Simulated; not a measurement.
For HgI₂ (P4₂/nmc, No. 137), PBE-D4 (plane waves, PAW) gives:

| Quantity | Value |
|---|---|
| lattice parameter a | 4.405 Å |
| c axis length | 12.330 Å |

What does r²SCAN (plane waves, PAW) give for the same quantities?


- lattice constant a: 4.450 Å (rises by 1.0 %)
- lattice parameter c: 13.006 Å (grows by 5.5 %)

Changes are worked out from the printed values.

Unless a cell is named, each level is at its own relaxed cell (PBE-D4 39.87, r²SCAN 42.93 Å³/atom).

Levels without +SOC leave out spin–orbit coupling, which shifts energies and cells of such heavy elements.

Caveats: the relaxation could not lower the start's symmetry, so the cell can be a saddle point above a distorted one (PBE-D4, r²SCAN). The program's density-functional and Hartree–Fock values are scalar-relativistic unless marked +SOC, with PAW data made under PBE.
